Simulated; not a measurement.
# CH₆ClSi radical: a reaction over two bond lengths

Program: an electronic-structure code. Level of theory: UHF/def2-SVP. These are calculated values, not measurements.

## 1. Reference: CH6ClSi radical by itself

File input.yaml:

```yaml
crystal:
  periodic: [false, false, false]
  atoms:
    - { symbol: Cl, position_ang: [-0.109027, 0.02664, -0.152981] }
    - { symbol: Si, position_ang: [1.436454, -0.639771, 1.618844] }
    - { symbol: C, position_ang: [-1.525512, 0.67856, -1.72036] }
    - { symbol: H, position_ang: [0.642018, -0.778211, 2.885306] }
    - { symbol: H, position_ang: [2.47338, 0.438399, 1.747959] }
    - { symbol: H, position_ang: [2.06378, -1.947641, 1.229996] }
    - { symbol: H, position_ang: [-1.207489, 0.050104, -2.565876] }
    - { symbol: H, position_ang: [-1.285049, 1.750247, -1.788864] }
    - { symbol: H, position_ang: [-2.488556, 0.421674, -1.253925] }
magnetization:
  spin_polarized: true
  initial_magnetization: 1
basis:
  gaussian: { orbitals: def2-SVP }
hamiltonian:
  xc: hf
output:
  forces: true
relax:
  f_tol: 0.02
  max_steps: 120
  constraints: [{ distance: [0, 2] }, { distance: [0, 1] }]
  escape_saddle: false
```

Command:

```console
$ dft run input.yaml --threads 1 --pin off --max-ram 2560MiB --backend cpu --events-out ev --progress --plain --runs-dir out
```

Q: Estimate wall time and peak memory on 1 thread of Intel Xeon Platinum 8488C (Sapphire Rapids), shared host.

About 6.6 s, with a peak of 0.2 GiB.
